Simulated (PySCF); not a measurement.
# Basis-set dependence of population analyses: ethyl vinyl ether

Species: ethyl vinyl ether, C₄H₈O.
Z-matrix (Å and degrees, PBE0-D3(BJ)/def2-SVP geometry), rows numbered from 1:
```
C 
C   1  1.3385
O   2  1.3405  1  128.27
C   3  1.4090  2  117.78  1    -0.21
C   4  1.5080  3  108.44  2  -179.92
H   1  1.0908  2  123.49  3     0.05
H   1  1.0903  2  118.77  3  -179.97
H   2  1.0946  1  121.46  3   179.96
H   4  1.1066  3  109.56  2   -58.47
H   4  1.1066  3  109.58  2    58.64
H   5  1.0997  4  110.37  3  -179.70
H   5  1.0999  4  110.65  3   -59.67
H   5  1.0998  4  110.68  3    60.21
```

PBE0 throughout (PySCF), one geometry, spherical d and f functions. One conformer (not necessarily the lowest) at the PBE0-D3(BJ)/def2-SVP geometry, without solvent, vibrations or thermal averaging. The first 7 of 10 kinds of atom are listed.

Mulliken charges (e):

| basis | functions | C1 | C2 | O3 | C4 | C5 | H6 | H7 |
| --- | --- | --- | --- | --- | --- | --- | --- | --- |
| STO-3G | 33 | -0.227 | +0.011 | -0.187 | -0.032 | -0.236 | +0.070 | +0.076 |
| 6-31G | 61 | -0.416 | +0.136 | -0.521 | -0.081 | -0.497 | +0.160 | +0.160 |
| 6-31G* | 86 | -0.477 | +0.140 | -0.448 | -0.080 | -0.545 | +0.171 | +0.172 |
| def2-SVP | 110 | -0.187 | +0.127 | -0.333 | +0.087 | -0.083 | +0.052 | +0.052 |
| pcSseg-1 | 125 | -0.321 | +0.111 | -0.453 | -0.028 | -0.273 | +0.126 | +0.125 |
| 6-311+G(2d,p) | 183 | -0.300 | +0.142 | -0.293 | -0.001 | -0.638 | +0.118 | +0.121 |
| def2-TZVP | 203 | -0.372 | +0.038 | -0.222 | -0.078 | -0.346 | +0.136 | +0.127 |

IAO charges (e):

```tsv
basis	functions	C1	C2	O3	C4	C5	H6	H7
STO-3G	33	-0.359	-0.029	-0.169	-0.122	-0.399	+0.122	+0.135
6-31G	61	-0.429	+0.040	-0.309	-0.075	-0.432	+0.147	+0.163
6-31G*	86	-0.423	+0.069	-0.323	-0.043	-0.417	+0.141	+0.155
def2-SVP	110	-0.422	+0.069	-0.318	-0.037	-0.405	+0.139	+0.152
pcSseg-1	125	-0.433	+0.067	-0.325	-0.043	-0.413	+0.143	+0.158
6-311+G(2d,p)	183	-0.444	+0.067	-0.331	-0.047	-0.427	+0.149	+0.163
def2-TZVP	203	-0.444	+0.070	-0.330	-0.045	-0.428	+0.149	+0.162
```

Hirshfeld charges (e):

```
        basis  functions      C1      C2      O3      C4      C5      H6      H7
       STO-3G         33  -0.133  +0.032  -0.100  +0.072  -0.038  +0.020  +0.022
        6-31G         61  -0.161  +0.025  -0.126  +0.028  -0.099  +0.037  +0.045
       6-31G*         86  -0.161  +0.023  -0.114  +0.024  -0.101  +0.037  +0.043
     def2-SVP        110  -0.163  +0.025  -0.094  +0.014  -0.116  +0.036  +0.043
     pcSseg-1        125  -0.161  +0.025  -0.103  +0.013  -0.118  +0.036  +0.043
6-311+G(2d,p)        183  -0.160  +0.020  -0.112  +0.007  -0.117  +0.040  +0.044
    def2-TZVP        203  -0.163  +0.022  -0.106  +0.006  -0.121  +0.039  +0.044
```

ESP-fitted charges (e):

| basis | functions | C1 | C2 | O3 | C4 | C5 | H6 | H7 |
| --- | --- | --- | --- | --- | --- | --- | --- | --- |
| STO-3G | 33 | -0.369 | +0.104 | -0.237 | +0.269 | -0.599 | +0.096 | +0.107 |
| 6-31G | 61 | -0.601 | +0.183 | -0.422 | +0.429 | -0.605 | +0.185 | +0.200 |
| 6-31G* | 86 | -0.582 | +0.084 | -0.304 | +0.377 | -0.595 | +0.181 | +0.200 |
| def2-SVP | 110 | -0.573 | +0.110 | -0.323 | +0.410 | -0.552 | +0.173 | +0.193 |
| pcSseg-1 | 125 | -0.633 | +0.108 | -0.345 | +0.444 | -0.587 | +0.195 | +0.215 |
| 6-311+G(2d,p) | 183 | -0.632 | +0.082 | -0.309 | +0.396 | -0.646 | +0.198 | +0.217 |
| def2-TZVP | 203 | -0.631 | +0.090 | -0.303 | +0.413 | -0.634 | +0.194 | +0.215 |

Question: Which scheme is steadiest as the basis changes?

Answer: Largest range over the bases for any column: Hirshfeld 0.08 e, IAO 0.16 e, ESP-fitted 0.26 e, Mulliken 0.56 e. Hirshfeld charges move least and Mulliken charges most, counted in e. Without the minimal STO-3G basis the ranges are Hirshfeld 0.03, IAO 0.04, ESP-fitted 0.12, Mulliken 0.56 e.

Question: How much do the charges still move between the two largest bases, 6-311+G(2d,p) and def2-TZVP?

Answer: At most, over all atoms: Mulliken 0.293 e, IAO 0.003 e, Hirshfeld 0.006 e, ESP-fitted 0.017 e.

Question: What do the same runs give for the total energy, the frontier levels and the dipole moment?

Answer: 
```
        basis  energy (Eh)  HOMO (eV)  LUMO (eV)  μ (D)
       STO-3G    -229.2480      -3.86       4.45   1.08
        6-31G    -232.0844      -6.41       1.37   1.12
       6-31G*    -232.1493      -6.32       1.49   0.94
     def2-SVP    -231.9871      -6.55       1.17   0.97
     pcSseg-1    -232.1294      -6.64       1.02   1.01
6-311+G(2d,p)    -232.2246      -6.67       0.38   1.03
    def2-TZVP    -232.2441      -6.65       0.90   0.96
```

The dipole is fixed by the density alone, so its range of 0.18 D shows that the density itself changes with the basis, not only its division among atoms.

Wall-clock times with 13 atoms in the input: PBE0/STO-3G NMR shielding, 2.7 s; PBE0/6-31G NMR shielding, 5 s; PBE0/6-31G* NMR shielding, 6.7 s; PBE0/def2-SVP NMR shielding, 8.4 s; PBE0/pcSseg-1 NMR shielding, 8.9 s; PBE0/6-311+G(2d,p) NMR shielding, 18 s; PBE0/def2-TZVP NMR shielding, 21 s. They ran on one thread (processor not recorded). Each time covers all that its run computed.
